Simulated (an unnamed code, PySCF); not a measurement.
Wanted: the gas-phase enthalpy of formation of CC(C)=O [propan-2-one] at 298 K. Reaction (SMILES): CC(C)=O [propan-2-one] + 2 C (CH4) → C=O (CH2O) [formaldehyde] + 2 CC (C2H6) [ethane]; bond separation energy.

Geometries: B3LYP-D3(BJ)/def2-TZVP minima from the unnamed code. Valence correlation only, unless marked. Open shells are spin-unrestricted. No spin-orbit coupling. No relativistic terms. Basis-set limits of correlation are two-point, X^-3; Hartree-Fock from the larger set. The bracket is a focal-point correction in the basis named. Thermal terms are rigid-rotor harmonic-oscillator values from B3LYP-D3(BJ) frequencies (PySCF) at 298.15 K and 1 atm. 1 Eh = 627.5095 kcal/mol. PBE is always shown; the other two functionals were drawn at random. The atomisation route leaves out scalar relativity and anharmonic zero-point terms, the atoms' spin-orbit terms, and in the frozen-core level the core correlation. Atomic data: G2/97 table in ASE.

Tabulated enthalpies of formation of the partners: C (CH4) -17.8 kcal/mol, ATcT 1.112; C=O (CH2O) -26.1 kcal/mol, ATcT 1.112; CC (C2H6) -20.0 kcal/mol, ATcT 1.112.

```tsv
level	computed ΔH of the reaction (kcal/mol)	ΔHf by atomisation and measured atoms (kcal/mol)
PBE/def2-TZVPD (unnamed code)	21.5	-72.0
r2SCAN-D4/def2-TZVPD (unnamed code + dftd4)	23.4	-53.5
wB97M-V/def2-TZVPD (unnamed code)	21.3	-52.5
RI-MP2/CBS(cc-pVTZ,cc-pVQZ)+[CCSD(T)-MP2]/cc-pVTZ (unnamed code)	20.6	-50.9
```

Task: Derive ΔHf from the reaction at each level, and compare how far the levels part by the two routes.

Result: 
The partners sum to -30.5 kcal/mol (products minus other reactants), so ΔHf = (-30.5 - ΔH):
- PBE/def2-TZVPD: -52.0; errors -0.4 by the reaction, -20.4 by atomisation
- r2SCAN-D4/def2-TZVPD: -53.9; errors -2.3 by the reaction, -1.9 by atomisation
- wB97M-V/def2-TZVPD: -51.8; errors -0.2 by the reaction, -0.9 by atomisation
- RI-MP2/CBS(cc-pVTZ,cc-pVQZ)+[CCSD(T)-MP2]/cc-pVTZ: -51.1; errors +0.5 by the reaction, +0.7 by atomisation
All levels span 2.8 kcal/mol by the reaction and 21.1 by atomisation; without PBE they span 2.8 and 2.6. The errors are against the measured -51.6 kcal/mol (ATcT 1.112).
